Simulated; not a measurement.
Results of PBEsol (PAW) for Si (Cmcm, No. 63, 12 atoms in the cell; start mp-1095269; another form than the element's usual one).

Run with plane-wave cutoff 500 eV, 12×12×4 k mesh (along the axes of the cell as run), gaussian smearing 0.02 eV, scalar-relativistic PAW data made under PBE.

Cell (relaxed at this level):

```yaml
crystal:
  lattice:
    - [1.91124, -5.34887, 0.00000]
    - [1.91124, 5.34887, 0.00000]
    - [0.00000, 0.00000, 12.65387]
  atoms:
    - { symbol: Si, position: [0.75704, 0.24296, 0.94508] }
    - { symbol: Si, position: [0.24296, 0.75704, 0.05492] }
    - { symbol: Si, position: [0.24296, 0.75704, 0.44508] }
    - { symbol: Si, position: [0.75704, 0.24296, 0.55492] }
    - { symbol: Si, position: [0.42869, 0.57131, 0.15722] }
    - { symbol: Si, position: [0.57131, 0.42869, 0.84278] }
    - { symbol: Si, position: [0.57131, 0.42869, 0.65722] }
    - { symbol: Si, position: [0.42869, 0.57131, 0.34278] }
    - { symbol: Si, position: [0.97118, 0.02882, 0.90938] }
    - { symbol: Si, position: [0.02882, 0.97118, 0.09062] }
    - { symbol: Si, position: [0.02882, 0.97118, 0.40938] }
    - { symbol: Si, position: [0.97118, 0.02882, 0.59062] }
```

Predict the band gap.


* **band gap**: 0.41 eV (on the SCF k mesh)

Note: the relaxation could not lower the start's symmetry, so the cell can be a saddle point above a distorted one.

The computed numbers hold no vibrational or temperature effects.

A start named mp-… is a Materials Project structure, which need not be a measured phase.
